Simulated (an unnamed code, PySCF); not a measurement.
Wanted: the gas-phase enthalpy of formation of CC/C=C(\C)CC [(E)-3-methylhex-3-ene] at 298 K. Reaction (SMILES): CC/C=C(\C)CC [(E)-3-methylhex-3-ene] + 5 C (CH4) → C=C (C2H4) [ethene] + 5 CC (C2H6) [ethane]; bond separation energy.

Geometries: B3LYP-D3(BJ)/def2-TZVP minima from the unnamed code, one conformer each, not searched for the lowest. Valence correlation only, unless marked. Open shells are spin-unrestricted. No spin-orbit coupling. Non-relativistic. CBS(X,Y): correlation extrapolated as X^-3; Hartree-Fock from the larger set. The bracket is a focal-point correction in the basis named. Thermal terms are rigid-rotor harmonic-oscillator values from B3LYP-D3(BJ) frequencies (unnamed code or PySCF) at 298.15 K and 1 atm. 1 Eh = 627.5095 kcal/mol. PBE is always shown; the other two functionals were drawn at random. The atomisation route leaves out scalar relativity and anharmonic zero-point terms, the atoms' spin-orbit terms, and in the frozen-core level the core correlation. Atomic data: G2/97 table in ASE.

Tabulated enthalpies of formation of the partners: C (CH4) -17.8 kcal/mol, ATcT 1.112; C=C (C2H4) 12.6 kcal/mol, ATcT 1.112; CC (C2H6) -20.0 kcal/mol, ATcT 1.112. G2/97 and CRC values are older and not checked against later work.

```
level                                                       computed ΔH of the reaction (kcal/mol)  ΔHf by atomisation and measured atoms (kcal/mol)
----------------------------------------------------------  --------------------------------------  ------------------------------------------------
PBE/def2-TZVPD (unnamed code)                                                                       17.0                                             -44.2
r2SCAN-D4/def2-TZVPD (unnamed code + dftd4)                                                         20.6                                             -19.0
wB97M-V/def2-TZVPD (unnamed code)                                                                   18.7                                             -18.2
RI-MP2/CBS(cc-pVTZ,cc-pVQZ)+[CCSD(T)-MP2]/cc-pVTZ (unnamed code)                                    19.4                                             -16.2
```

Problem. Derive ΔHf from the reaction at each level, and compare how far the levels part by the two routes.

Solution. 
The partners sum to 1.6 kcal/mol (products minus other reactants), so ΔHf = (1.6 - ΔH):
- PBE/def2-TZVPD: -15.4; errors +3.0 by the reaction, -25.8 by atomisation
- r2SCAN-D4/def2-TZVPD: -19.0; errors -0.6 by the reaction, -0.6 by atomisation
- wB97M-V/def2-TZVPD: -17.1; errors +1.3 by the reaction, +0.2 by atomisation
- RI-MP2/CBS(cc-pVTZ,cc-pVQZ)+[CCSD(T)-MP2]/cc-pVTZ: -17.8; errors +0.6 by the reaction, +2.2 by atomisation
All levels span 3.6 kcal/mol by the reaction and 28.0 by atomisation; without PBE they span 1.9 and 2.8. The errors are against the measured -18.4 kcal/mol (CRC Handbook).
